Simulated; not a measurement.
2H MoSe2 was calculated with r²SCAN (plane waves, PAW).

Rigid layers of the crystal as relaxed at this level are moved apart or together:

```tsv
run	k mesh	layer repeat (Å)	energy against free layers (meV/Å²)	gap on the mesh (eV)
1	12×12×4	6.165	4.30	0.708
2	12×12×4	6.315	-0.55	0.840
3	12×12×4	6.465	-3.29	0.962
4	12×12×4	6.665	-4.90	1.109
5	12×12×4	6.965	-5.01	1.284
6	12×12×4	7.465	-3.35	1.443
7	12×12×2	8.465	-0.88	1.515
8	12×12×2	10.465	-0.03	1.519
```

The lowest energy of these points lies at a layer repeat of 6.96 Å.

Spin–orbit coupling is not included.

Note: the cell comes from a level without a dispersion term, which matters for the spacing of layers, chains or molecules.
